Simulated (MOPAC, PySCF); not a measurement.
CHF3, SMILES `FC(F)F`, neutral singlet in the gas phase. 

Cartesian coordinates (Å):
```xyz
5

F     -0.9435    -0.8500    -0.3585
C      0.0034    -0.0003     0.0625
F      1.1752    -0.3709    -0.4718
F     -0.2979     1.2270    -0.3833
H      0.0629    -0.0058     1.1510
```
Charge 0, multiplicity 1.

All levels are single points at this geometry (B3LYP-D3(BJ)/def2-TZVP); Pople sets use spherical d functions. Orbital energies aren't observables, and empty levels follow the basis.

```
level                            HOMO (eV)  LUMO (eV)  gap (eV)  dipole (D)  vertical IE, Delta-SCF (eV)
-------------------------------  ---------  ---------  --------  ----------  ---------------------------
PBE-D3(BJ)/def2-TZVP in PySCF        -9.46       1.12     10.58        1.47                        13.68
ωB97X-D3(BJ)/def2-TZVP in PySCF     -14.02       3.85     17.87        1.61                        14.63
B3LYP/3-21G in PySCF                -10.23       3.65     13.89        1.54                            –
B3LYP/6-311+G** in PySCF            -11.33       0.13     11.46        1.76                            –
B3LYP/6-31G* in PySCF               -10.59       3.21     13.80        1.42                        13.99
M06-2X/6-31G* in PySCF              -12.78       4.61     17.39        1.53                            –
HF/6-31G* in PySCF                  -16.08       7.09     23.16        1.79                        15.02
AM1 in MOPAC                        -13.11       2.03     15.14        1.70                            –
PM3 in MOPAC                        -14.11       1.12     15.24        1.57                            –
```
